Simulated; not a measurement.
We consider chalcopyrite CdSnP2, described by r²SCAN (plane waves, PAW).

Numerical settings: plane-wave cutoff 560 eV, 8×8×8 k mesh, Fermi–Dirac smearing 0.01 eV, scalar-relativistic PAW data made under PBE.

Computed points:

| V (Å³/atom) | E − E_lowest (meV/atom) |
|---|---|
| 24.498 | 8.93 |
| 25.008 | 2.15 |
| 25.519 | 0.00 |
| 26.029 | 1.99 |
| 26.539 | 7.68 |

### Question
Fit the third-order Birch–Murnaghan equation and give B0 and B′.

### Answer
V0 = 25.519 Å³/atom, B0 = 64.9 GPa, B′ = 4.6 (fit to the energies at full precision).

Shape and atoms are relaxed at each volume.

Note: the relaxation could not lower the start's symmetry, so the cell can be a saddle point above a distorted one; the bulk modulus comes from volumes at which shape and atoms were relaxed.

Spin–orbit coupling is not included.

Computed values are for the static lattice.

The result took roughly 30 core-minutes.

The program is a code for electronic structure.
